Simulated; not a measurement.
The input, for the program:

```yaml
crystal:
  periodic: [false, false, false]
  atoms:
    - {symbol: Al, position_ang: [0.000000, 0.000000, 0.185630]}
    - {symbol: C, position_ang: [0.000000, 0.000000, -1.962370]}
    - {symbol: H, position_ang: [0.000000, 0.000000, 1.776741]}
basis:
  gaussian: {orbitals: 6-31G, fitting: {mean_field: def2-universal-jkfit}}
magnetization: {spin_polarized: true, initial_magnetization: 0}
hamiltonian: {xc: {name: PBE0}}
correlation: {method: ccsdt_q, electrons: outside_noble_gas}
scf: {lower_state_search: light}
multiplicity: 3
output: {forces: true}
```

```sh
$ dft run in.yaml --threads 1 --pin off --events-out ev --progress --plain --max-ram 2393MiB
```

(1) How does this run end?

## Answers

(1) Refused. The input was made wrong on purpose (unknown input key), so the run isn't a sound calculation of what was asked.
```
Error: YAML parse error: error: line 13 column 1: unknown field `multiplicity`, expected one of crystal, accuracy, basis, kpoints, hamiltonian, magnetization, projection, total_charge, correlation, batch, efield, external_charges, scf, relax, neb, saddle, md, ramp, phonons, dielectric, real_time, elastic, magnetic_configurations, gw, evaluate, workflow, output, checkpoint, execution
  --> <input>:13:1
   |
11 | correlation: {method: ccsdt_q, electrons: outside_noble_gas}
12 | scf: {lower_state_search: light}
13 | multiplicity: 3
   | ^ unknown field `multiplicity`, expected one of crystal, accuracy, basis, kpoints, hamiltonian, magnetization, projection, total_charge, correlation, batch, efield, external_charges, scf, relax, neb, saddle, md, ramp, phonons, dielectric, real_time, elastic, magnetic_configurations, gw, evaluate, workflow, output, checkpoint, execution
14 | output: {forces: true}
   |
```

Cost: the CCSDT(Q)/6-31G run behind this (3 atoms in its input) lasted 0.03 s of wall time on one thread of Arm Neoverse V2. The host was shared, and the program was a development build.
